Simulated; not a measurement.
**HC–Ge–Cl⁺, doublet in cc-pVDZ: errors against RCCSDT(Q)**

Geometry: that of the HC–Ge–Cl, singlet, kept fixed.

```xyz
4

C     0.0000   -0.7915    1.8288
Ge    0.0000    0.2594    0.4471
Cl    0.0000   -0.2458   -1.6182
H     0.0000   -0.6213    2.9026
```

Basis cc-pVDZ. Correlated methods freeze the noble-gas cores and the filled d shells of p-block atoms, which leaves 15 electrons in 44 orbitals. Prefix R: restricted or restricted open-shell reference; prefix U: unrestricted. Active spaces: frontier = (9e, 9o) about the gap. No spin–orbit coupling is included, and no scalar relativity.

Full CI isn't at hand for all of this; RCCSDT(Q) serves as the reference, and is uncertain by about the last step of the cluster series. The frozen core follows each run's orbitals, which can shift R against U totals by a few meV for light atoms and by up to 0.1 eV past Ca.

The UHF ⟨S²⟩ is 1.516, the T1 diagnostic (RCCSD) is 0.0375 and the largest doubles amplitude (RCCSD) is 0.192.

```
   level  E − E(RHF) (eV)
    RMP2          -8.5248
   RCCSD          -9.6205
RCCSD(T)         -10.0467
```

(1) Estimate how far RCCSDT(Q) in cc-pVDZ lies from RCCSD(T). The table doesn't fix it; the size of (T) and the diagnostics are the guide.

(1) RCCSDT(Q) in cc-pVDZ lies 8.9 kJ/mol below RCCSD(T), which is 22 % of the (T) step (-41.1 kJ/mol). T1 is raised, a doubles amplitude is large, but (T) still catches most of what CCSD lacks. The miss exceeds 1 kcal/mol.

The other levels:

```
                    level  E − E(RCCSDT(Q)) (kJ/mol)  share of correlation (%)  wall time
                  BCCD(T)                       10.2                     98.96       26 s
                   RCCSDT                        4.1                     99.59          –
  CASSCF (frontier space)                      697.7                     28.68          –
  NEVPT2 (frontier space)                      123.2                     87.41       25 s
  MRCISD (frontier space)                       75.7                     92.26          –
MRCISD+Q (frontier space)                       11.6                     98.81       32 s
```

The correlation energy at RCCSDT(Q), counted from RHF, is -10.138 eV. That run took 2 min on 1 thread of Intel Xeon 6975P-C, shared host.

Run but not shown, since their state or frozen core can't be matched to the reference's or they repeat it: UHF, UMP2, UCCSD, UCCSD(T), UCCSDT, UCCSDT(Q).

Times hold each run's SCF and search for its determinant on a shared host, so for small cases they say little of a method's own cost; they ran on 1 thread of Intel Xeon 6975P-C.
